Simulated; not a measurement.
Bulk modulus B0 (GPa) of 24 elemental metals, computed with r²SCAN (plane waves, PAW) and with HSE06 (plane waves, PAW). The set holds measured phases with no doubt noted on the run or the magnetic state but for the caveats below. 1 more of the class have both values but aren't in it, for one of these reasons: built or high-temperature cells, doubts on the run or the magnetic state, unlike cells, values of zero, layered or molecular crystals. Solids without a value at one level (not run, failed, or a magnetic order lost), or held back for tests, aren't counted.

All rows, in order of the shift (worked out from unrounded values):

```csv
solid,r²SCAN,HSE06,shift (%)
fcc Cu,162,129,-21
fcc Ni,218,180,-17.4
fcc Ag,104,86.5,-16.6
fcc Al,92.8,82.6,-11.0
fcc Pd,185,175,-5.3
bcc Ba,8.39,7.98,-4.9
fcc Au,154,146,-4.8
fcc Pb,43.7,42.2,-3.6
fcc Ca,17.9,17.3,-3.6
bcc Fe,170,166,-2.5
fcc Sr,11.7,11.5,-2.2
bcc Na,7.66,7.53,-1.7
bcc Ta,201,198,-1.4
bcc K,3.44,3.47,+0.9
fcc Pt,271,277,+1.9
bcc Li,13.1,13.4,+2.5
bcc Rb,2.64,2.70,+2.5
fcc Rh,282,291,+3.2
bcc Nb,173,180,+3.6
bcc Cs,1.85,1.92,+4.0
bcc W,320,335,+4.7
fcc Ir,377,397,+5.4
bcc V,194,207,+6.9
bcc Mo,271,293,+8.0
```

The shift from r²SCAN to HSE06 has a median of -1.5 %, and eight in ten lie between -14.9 % and +5.2 %; HSE06 is the larger in 11 of 24. Each level is at its own cell, so the shift holds the change of volume too.

The program's runs of these crystals have no spin polarisation, but for bcc Fe, fcc Ni. Meta-GGA and hybrid levels favour moments, which can bear on fcc Pd, bcc Fe, bcc V, fcc Pt, fcc Rh, fcc Ni.

Density-functional runs with spin start from parallel moments for bcc Fe, parallel moments for fcc Ni.

Spin–orbit coupling is left out, also for the solids with elements from indium on (bcc Ta, fcc Pt, bcc Ba, bcc W, fcc Ir, bcc Cs, fcc Pb, fcc Au); its size isn't shown.

Each level is taken at its own relaxed cell. The program's density-functional and Hartree–Fock values are scalar-relativistic unless marked +SOC, with PAW data made under PBE.
